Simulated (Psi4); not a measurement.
# A workflow on SiH2O (oxosilane), part 2 of 2

Psi4 1.11.

## 3. Vibrational wavenumbers at B3LYP-D3(BJ)/cc-pVTZ (density fitting) (run 2)

Contents of h2osi.py:

```python
import psi4

psi4.set_memory(1600000000)
psi4.set_num_threads(1)
psi4.core.set_output_file('h2osi.out', False)

mol = psi4.geometry("""
O
Si 1 1.525834
H 2 1.483389 1 124.17136
H 2 1.483456 3 111.68042 1 -179.99394
symmetry c1
""")

psi4.set_options({
    'basis': 'cc-pVTZ',
    'reference': 'rks',
    't': 298.15,
    'rotational_symmetry_number': 2,
})

e, wfn = psi4.frequencies("b3lyp-d3(bj)", molecule=mol, return_wfn=True)
print('E =', round(e, 9))
print('wavenumbers / cm^-1:', wfn.frequencies().np.round(1))
```

The run is started by

```bash
$ python h2osi.py
```

h2osi.out, cut to the lines that bear on the results:

```text
[...]
  Running in c1 symmetry.
[...]
  Nuclear repulsion =   52.230983345975666
[...]
  Multiplicity = 1
[...]
  Nalpha       = 12
  Nbeta        = 12
[...]
    Number of basis functions: 92
[...]
   @DF-RKS iter   1:  -365.67773495651926   -2.26900e-01   9.47576e-03 ADIIS/DIIS
[...]
   @DF-RKS iter  11:  -365.96888789883320   -1.60298e-11   3.70962e-09 DIIS
[...]
    Orbital Energies [Eh]
    ---------------------
    Doubly Occupied:
       1A    -66.179366     2A    -19.098642     3A     -5.324575
       4A     -3.688091     5A     -3.680625     6A     -3.679377
       7A     -0.929004     8A     -0.530959     9A     -0.402040
      10A     -0.358930    11A     -0.324364    12A     -0.292217
[...]
  @DF-RKS Final Energy:  -365.96888789883320
   => Energetics <=
    Nuclear Repulsion Energy =             52.2309813183250427
    One-Electron Energy =                -609.9805085623223704
    Two-Electron Energy =                 216.1931394237547011
    DFT Exchange-Correlation Energy =     -24.4093871260164121
    Empirical Dispersion Energy =          -0.0031129525740915
    VV10 Nonlocal Energy =                  0.0000000000000000
    Total Energy =                       -365.9688878988332021
[...]
  -Total Gradient:
     Atom            X                  Y                   Z
    ------   -----------------  -----------------  -----------------
       1        0.000002300071     0.000096332155     0.000000362652
       2       -0.000006488782     0.000424930414     0.000011979095
       3        0.000002109198    -0.000266062918     0.000250347050
       4        0.000002078360    -0.000254806901    -0.000222883602
[...]
  ==> Harmonic Vibrational Analysis <==
[...]
  Freq [cm^-1]                 684.2057            696.8298           1004.1816
[...]
  IR activ [km/mol]            65.0460             55.6617             42.7331
[...]
  Freq [cm^-1]                1223.8642           2216.6684           2232.0393
[...]
  IR activ [km/mol]            69.6377             44.5933             143.7271
[...]
  Total E_0, Enthalpy at 0 [K]                                                         -365.95053174 [Eh]
[...]
  Total H, Enthalpy at  298.15 [K]                                                     -365.94646998 [Eh]
[...]
  Total G, Gibbs energy at  298.15 [K]                                                 -365.97316061 [Eh]
[...]
```

Standard output:

```text
E = -365.968888734
wavenumbers / cm^-1: [ 684.2  696.8 1004.2 1223.9 2216.7 2232. ]
```

It took 57 s on 1 thread of Intel Xeon 6975P-C (Granite Rapids), shared host; peak memory 0.6 GiB.

## 4. The energy at CCSD(T)/cc-pVDZ (run 3)

Contents of job.in:

```
memory 1600 MB

molecule {
  O     -0.349059     0.375219     1.407023
  Si    -0.026794     0.014404    -0.040087
  H      0.431783    -1.325168    -0.482462
  H     -0.133754     0.960366    -1.177785
  symmetry c1
}

set basis cc-pVDZ
set reference rhf
set scf_type pk
set freeze_core true

energy('ccsd(t)')
```

The run is started by

```bash
$ psi4 -i job.in -o job.out -n 1
```

job.out, cut to the lines that bear on the results:

```text
[...]
  Running in c1 symmetry.
[...]
  Nuclear repulsion =   52.230984322510665
[...]
  Multiplicity = 1
[...]
  Nalpha       = 12
  Nbeta        = 12
[...]
    Number of basis functions: 42
[...]
   @RHF iter   1:  -364.77294640098643   -6.89583e-01   1.35746e-02 DIIS/ADIIS
[...]
   @RHF iter  11:  -364.92586926200312   -5.00222e-12   4.54381e-09 DIIS
[...]
    Orbital Energies [Eh]
    ---------------------
    Doubly Occupied:
       1A    -68.840319     2A    -20.514429     3A     -6.188494
       4A     -4.295560     5A     -4.293910     6A     -4.292233
       7A     -1.245946     8A     -0.702806     9A     -0.549077
      10A     -0.518315    11A     -0.446441    12A     -0.435707
[...]
  @RHF Final Energy:  -364.92586926200312
   => Energetics <=
    Nuclear Repulsion Energy =             52.2309843225106647
    One-Electron Energy =                -609.6672324921714790
    Two-Electron Energy =                 192.5103789076576390
    Total Energy =                       -364.9258692620031184
[...]
 Multipole Moments:
 ------------------------------------------------------------------------------------
     Multipole            Electronic (a.u.)      Nuclear  (a.u.)        Total (a.u.)
 ------------------------------------------------------------------------------------
 L = 1.  Multiply by 2.5417464519 to convert [e a0] to [Debye]
 Dipole X            :         -0.1796158            0.5265674            0.3469517
 Dipole Y            :          0.2009624           -0.5894955           -0.3885331
 Dipole Z            :          0.8080832           -2.3655557           -1.5574724
 Magnitude           :                                                    1.6422709
[...]
      * MP2 total energy                      = -365.217087965267012
[...]
      * CCSD total energy                     = -365.231083493687152
[...]
      * CCSD(T) total energy                  = -365.240979627540185
[...]
```

Run time: 2.3 s. Hardware: 1 thread of Intel Xeon 6975P-C (Granite Rapids), shared host; peak memory 0.29 GiB.

## 5. Summary of results

This closing draws on all 2 parts.

| quantity | value |
| --- | --- |
| run 1, B3LYP-D3(BJ)/cc-pVTZ: total energy at the end | -365.96889 Eh |
| run 1, B3LYP-D3(BJ)/cc-pVTZ: dipole moment | 3.57 D |
| run 1, B3LYP-D3(BJ)/cc-pVTZ: HOMO energy | -7.95 eV |
| run 1, B3LYP-D3(BJ)/cc-pVTZ: LUMO energy | -2.41 eV |
| run 1, B3LYP-D3(BJ)/cc-pVTZ: HOMO–LUMO gap | 5.55 eV |
| run 1, B3LYP-D3(BJ)/cc-pVTZ: dispersion energy | -8.17 kJ/mol |
| run 2, B3LYP-D3(BJ)/cc-pVTZ: lowest harmonic wavenumber | 684 cm⁻¹ |
| run 2, B3LYP-D3(BJ)/cc-pVTZ: highest harmonic wavenumber | 2232 cm⁻¹ |
| run 2, B3LYP-D3(BJ)/cc-pVTZ: zero-point energy | 48.2 kJ/mol |
| run 2, B3LYP-D3(BJ)/cc-pVTZ: ideal-gas entropy at 298.15 K (symmetry number 2 as used) | 56.2 cal/(mol K) |
| run 3, CCSD(T)/cc-pVDZ: total energy | -365.24098 Eh |
| run 3, CCSD(T)/cc-pVDZ: HOMO energy (Hartree–Fock orbitals) | -11.86 eV |
| run 3, CCSD(T)/cc-pVDZ: LUMO energy (Hartree–Fock orbitals) | 1.38 eV |
| run 3, CCSD(T)/cc-pVDZ: HOMO–LUMO gap (Hartree–Fock orbitals) | 13.24 eV |
| run 3, CCSD(T)/cc-pVDZ: correlation energy (6 core orbitals frozen) | -315.1 mEh |
| run 3, CCSD(T)/cc-pVDZ: (T) correction | -9.90 mEh |
| run 3, CCSD(T)/cc-pVDZ: T1 diagnostic | 0.026 |

What this shows: The optimisation (run 1, B3LYP-D3(BJ)/cc-pVTZ) took 7 steps and changed the energy by -0.138 eV. All 6 modes (run 2, B3LYP-D3(BJ)/cc-pVTZ) are real, so the shape is a minimum at this level. The T1 diagnostic (run 3, CCSD(T)/cc-pVDZ) of 0.026 is above the customary mark for such species, so a single reference may not serve. The triples (run 3, CCSD(T)/cc-pVDZ) make up 3.1 % of the correlation energy.
